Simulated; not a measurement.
Calculated with an electronic-structure code (gas phase, PBE0-D4/def2-TZVP geometries, no zero-point term in ΔE). CCSD(T)/CBS is the MP2 limit (def2-TZVPP, def2-QZVPP) plus CCSD(T) − MP2 in def2-TZVPP, frozen cores. DFT in def2-TZVPP. HSE06 is defined as in plane-wave codes. Each species was taken in one conformer, which may not be the lowest.

Reaction (isomerisation): `C=C/N=C/S` → `C#CSCN`

Q: Is it downhill or uphill in electronic energy at CCSD(T)/CBS, and by how much? (Estimate.)

A: The calculation gave: Uphill: ΔE = +72.2 kJ/mol.

Q: What do these levels give: B97M-V, HSE06-D4, r2SCAN, BHLYP, CCSD(T)/def2-SVP, MP2/def2-QZVPP? (An estimate is asked.)

A: Computed: B97M-V 91.9, HSE06-D4 84.3, r2SCAN 86.4, BHLYP 86.8, CCSD(T)/def2-SVP 98.1, MP2/def2-QZVPP 59.3 kJ/mol.

Largest T1 diagnostic among the species: 0.013.

At CCSD(T), def2-SVP lies +25.8 kJ/mol from the extrapolated value and def2-TZVPP +5.1 kJ/mol. From PBE to PBE0 (25 % exact exchange), in def2-TZVPP and without D4, ΔE moves by −3.7 kJ/mol.

Wall-clock times of runs on species here (10 atoms): PBE0-D4/def2-TZVPP single point (2 runs), 1.9 to 3 s each; PBE0-D4/def2-TZVP vibrational analysis (2 runs), 91 s to 2.4 min each. They ran on 4 threads of Arm Neoverse V2 (where recorded). Some hosts were shared with other jobs. The program was a development build.
